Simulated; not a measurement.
Input (PBE0/def2-TZVP):

Input:
```yaml
crystal:
  periodic: [false, false, false]
  atoms:
    - {symbol: C, position_ang: [-0.01202512, 0.01427588, -0.50049704]}
    - {symbol: N, position_ang: [0.01768870, -0.02099952, 0.73622056]}
    - {symbol: H, position_ang: [0.86542630, 0.31503146, -1.08858367]}
    - {symbol: H, position_ang: [-0.91709646, -0.25369010, -1.06197802]}
basis:
  gaussian:
    orbitals: def2-TZVP
hamiltonian:
  xc: {name: PBE0}
magnetization: {spin_polarized: true, initial_magnetization: 1}
relax: {f_tol: 0.003, max_steps: 100}
```

End of the output:

```
the calculation of the forces begins
reference -2555.23987303 eV, -93.9033333301 hartree; 8, 7 occupied and 66, 67 virtual orbitals, 423 factors
relax step   4: F+E_penalty+E_count = -2555.23985353 eV  Δ(F+E_penalty+E_count) = -5.751e-7 eV  max|allowed force component| = 1.741e-3 eV/Å  Δτ_max = 0.0001 Å  (24 SCF iters, accepted)
integrals: 0.01 GiB planned
423 factors; their error is unknown
mean field: 0.17 GiB planned
mean field -2555.23985353 eV, -93.9033326135 hartree, gradient 3.7e-5 eV, S^2 0.762371; 1 other end points of the search recorded, 0 dependent functions left out
the calculation of the forces begins
reference -2555.23987303 eV, -93.9033333301 hartree; 8, 7 occupied and 66, 67 virtual orbitals, 423 factors
Total energy: -2555.23987303 eV, -93.9033333301 hartree
Atom 0 at    -0.012047     0.014302    -0.501402 Å, force    -0.000042     0.000050    -0.001741 eV/Å
Atom 1 at     0.017647    -0.020950     0.734493 Å, force     0.000028    -0.000033     0.001146 eV/Å
Atom 2 at     0.867135     0.315529    -1.087292 Å, force    -0.000246    -0.000089     0.000301 eV/Å
Atom 3 at    -0.918742    -0.254263    -1.060636 Å, force     0.000260     0.000072     0.000294 eV/Å
Dipole moment:    -0.012365     0.014680    -0.514648 e Å
```

It need not be the lowest isomer of its formula.
